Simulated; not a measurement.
# H2S (singlet): inputs that go wrong at distance S1–H3 = 1.808 Å

3 inputs are run for H2S (singlet) as typed; the log has to tell whether the result can be used and what must change.

The runs use an electronic-structure code, Gaussian basis; the settings change from run to run.

14 further runs of the same task are left out: 9 that didn't finish, 5 set aside as unsound or not needed. Runs told in other sessions of the task aren't counted.

### 1 The system

The geometry derives from a PBE0/def2-TZVP stationary point (not a proven minimum). One bond is set to the value named and the two fragments are kept rigid.

3 atoms, charge 0, spin multiplicity 1.

Atoms are counted from 1 here; the program's logs count them from 0.

Bond lengths: S1–H2 1.341 Å.

### 2 Attempt 1

File in.yaml:

```yaml
crystal:
  periodic: [false, false, false]
  atoms:
    - {symbol: S, position_ang: [0.000000, -0.064523, -0.009956]}
    - {symbol: H, position_ang: [0.000000, 0.864628, -0.977158]}
    - {symbol: H, position_ang: [0.000000, 1.188016, 1.293888]}
basis:
  gaussian: {orbitals: 6-31G}
hamiltonian: {pseudopotentials: {relativity: scalar}}
correlation: {method: fic_mrcisd_q_relaxed, electrons: all, active_space: {window: {electrons: 4, orbitals: 5}}}
accuracy: high
frozen_core: true
```

The run is started by

```bash
dft run in.yaml --threads 1 --pin off --events-out ev --progress --plain --max-ram 2393MiB
```

Output:

```text
Error: YAML parse error: error: line 12 column 1: unknown field `frozen_core`, expected one of crystal, accuracy, basis, kpoints, hamiltonian, magnetization, projection, total_charge, correlation, batch, efield, external_charges, scf, relax, neb, saddle, md, ramp, phonons, dielectric, real_time, elastic, magnetic_configurations, gw, evaluate, workflow, output, checkpoint, execution
  --> <input>:12:1
   |
10 | correlation: {method: fic_mrcisd_q_relaxed, electrons: all, activ…
11 | accuracy: high
12 | frozen_core: true
   | ^ unknown field `frozen_core`, expected one of crystal, accuracy, basis, kpoints, hamiltonian, magnetization, projection, total_charge, correlation, batch, efield, external_charges, scf, relax, neb, saddle, md, ramp, phonons, dielectric, real_time, elastic, magnetic_configurations, gw, evaluate, workflow, output, checkpoint, execution
```

It took 0.03 s on 1 thread of Arm Neoverse V1, shared host.

**Diagnosis.** The run was refused. The input holds a key that the program doesn't read here. Fix: remove it or spell it as the reference does.

### 3 Attempt 2

File in.yaml:

```yaml
crystal:
  periodic: [false, false, false]
  atoms:
    - {symbol: S, position_ang: [0.000000, -0.064523, -0.009956]}
    - {symbol: H, position_ang: [0.000000, 0.864628, -0.977158]}
    - {symbol: H, position_ang: [0.000000, 1.188016, 1.293888]}
basis:
  gaussian: {orbitals: def2-TZVP, fitting: {mean_field: def2-universal-jkfit}}
magnetization: {spin_polarized: false, initial_magnetization: 1}
correlation: {method: ccsdt_q, electrons: outside_noble_gas}
output: {forces: true}
```

The command is unchanged.

Output:

```text
Error: a molecule whose nuclei and cores have a total charge of 18 cannot have a net charge of 0 together with 1 unpaired electrons
```

Wall time 0.03 s (1 thread of Arm Neoverse V1, shared host).

What is wrong: The run was refused. The number of unpaired electrons doesn't fit the electron count. Cure: make charge and initial_magnetization agree.

### 4 Attempt 3

File in.yaml:

```yaml
crystal:
  periodic: [false, false, false]
  atoms:
    - {symbol: S, position_ang: [0.000000, -0.064523, -0.009956]}
    - {symbol: H, position_ang: [0.000000, 0.864628, -0.977158]}
    - {symbol: H, position_ang: [0.000000, 1.188016, 1.293888]}
basis:
  gaussian: {orbitals: STO-3G}
magnetization: {spin_polarized: false}
correlation: {method: mp4, electrons: outside_noble_gas}
accuracy: high
scf: {lower_state_search: off}
```

Same command.

Output:

```text
Error: YAML parse error: error: line 10 column 23: unknown variant `mp4`, expected one of mp2, rpa, ccsd, ccsd_t, bccd, bccd_t, ccsdt, ccsdt_q, ccsdt_q_b, ccsdtq, fci, sc_nevpt2, fic_nevpt4_sd, fic_mrcisd_q, fic_mrcisd_q_relaxed
  --> <input>:10:23
   |
 8 |   gaussian: {orbitals: STO-3G}
 9 | magnetization: {spin_polarized: false}
10 | correlation: {method: mp4, electrons: outside_noble_gas}
   |                       ^ unknown variant `mp4`, expected one of mp2, rpa, ccsd, ccsd_t, bccd, bccd_t, ccsdt, ccsdt_q, ccsdt_q_b, ccsdtq, fci, sc_nevpt2, fic_nevpt4_sd, fic_mrcisd_q, fic_mrcisd_q_relaxed
11 | accuracy: high
12 | scf: {lower_state_search: off}
   |
```

Wall time 0.03 s (1 thread of Arm Neoverse V1, shared host).

What is wrong: The run was refused. The method's name isn't one that the program knows. Fix: name one from the list in the message.

### 5 Summary

```
attempt                         level    ended                                                            cause    time
      1  MRCISD+Q(relaxed)(4,5)/6-31G  refused         the input holds a key that the program doesn't read here  0.03 s
      2    CCSDT(Q) on ROHF/def2-TZVP  refused  the number of unpaired electrons doesn't fit the electron count  0.03 s
      3                  'mp4'/STO-3G  refused               the method's name isn't one that the program knows  0.03 s
```

3 refused.
